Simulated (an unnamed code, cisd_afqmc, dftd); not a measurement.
Reaction: C2H2O (SMILES C=C=O) → C2H2O (SMILES C#CO)
Each species at its own B3LYP-D3(BJ)/def2-TZVP minimum (unnamed code), one conformer.

Property: isomerisation energy (enthalpy at 298 K, B3LYP-D3(BJ) rigid-rotor harmonic-oscillator terms), in kcal/mol. UHF or UKS for unpaired electrons; spin-orbit terms are left out. Cores are frozen in correlated methods. Rows without X2C or -DK are non-relativistic. The Monte Carlo rows (phaseless AFQMC, CISD trial, step 0.005/hartree) carry one-sigma bars that omit the constraint's bias. Outlying blocks are dropped, and bars are widened where a walk drifts. Over all cases where full CI ran beside it in this data, AFQMC minus full CI had a median of +0.1 mEh and passed +0.4 mEh in a tenth of the cases. CBS(X,Y): correlation extrapolated as X^-3, Hartree-Fock from the larger set (Q,5: extrapolated as (X+1)exp(-9√X)). A bracket is a step between two methods taken in the basis named. The functionals are non-relativistic, so their misses hold any scalar relativity. Double hybrids freeze cores in their MP2 part. 'core' is core correlation in cc-pwCVTZ, 'X2C' scalar relativity in cc-pVTZ-DK, both at CCSD(T).

From measured enthalpies of formation at 298 K: 33.8 kcal/mol (Active Thermochemical Tables 1.112 (ions: stationary electron), as tabulated in the package chemicals). The calculations leave out spin-orbit terms.

```json
[
 {"level": "HF/cc-pVQZ", "program": "unnamed code", "isomerisation energy (kcal/mol)": "35.8", "error against that value": "2.0"},
 {"level": "PBE/def2-TZVPD", "program": "unnamed code", "isomerisation energy (kcal/mol)": "38.8", "error against that value": "5.0"},
 {"level": "B3LYP-D3(BJ)/def2-TZVPD", "program": "unnamed code + dftd3", "isomerisation energy (kcal/mol)": "37.7", "error against that value": "3.9"},
 {"level": "B3LYP/def2-TZVPD", "program": "unnamed code", "isomerisation energy (kcal/mol)": "37.5", "error against that value": "3.7"},
 {"level": "PBE0-D4/def2-TZVPD", "program": "unnamed code + dftd4", "isomerisation energy (kcal/mol)": "37.6", "error against that value": "3.8"},
 {"level": "r2SCANh/def2-TZVPD", "program": "unnamed code", "isomerisation energy (kcal/mol)": "39.1", "error against that value": "5.3"},
 {"level": "CAM-B3LYP/def2-TZVPD", "program": "unnamed code", "isomerisation energy (kcal/mol)": "36.5", "error against that value": "2.7"},
 {"level": "wB97X-V/def2-TZVPD", "program": "unnamed code", "isomerisation energy (kcal/mol)": "37.2", "error against that value": "3.4"},
 {"level": "B2PLYP-D3(BJ)/def2-TZVPD", "program": "unnamed code + dftd3", "isomerisation energy (kcal/mol)": "36.6", "error against that value": "2.8"},
 {"level": "B2GP-PLYP/def2-TZVPD", "program": "unnamed code", "isomerisation energy (kcal/mol)": "36.1", "error against that value": "2.3"},
 {"level": "MP2/CBS(cc-pVTZ,cc-pVQZ)", "program": "unnamed code", "isomerisation energy (kcal/mol)": "33.4", "error against that value": "-0.4"},
 {"level": "CCSDT(Q)/cc-pVDZ", "program": "unnamed code", "isomerisation energy (kcal/mol)": "38.3", "error against that value": "4.5"},
 {"level": "CCSD(T)/CBS(cc-pVQZ,cc-pV5Z) + [AFQMC/CISD - CCSD(T)]/cc-pVDZ + core + X2C", "program": "unnamed code + cisd_afqmc", "isomerisation energy (kcal/mol)": "33.7 ± 0.3", "error against that value": "-0.1"},
 {"level": "CCSD(T)/CBS(cc-pVQZ,cc-pV5Z) + [CCSDT(Q) - CCSD(T)]/cc-pVDZ + core + X2C", "program": "unnamed code", "isomerisation energy (kcal/mol)": "33.8", "error against that value": "0.0"}
]
```
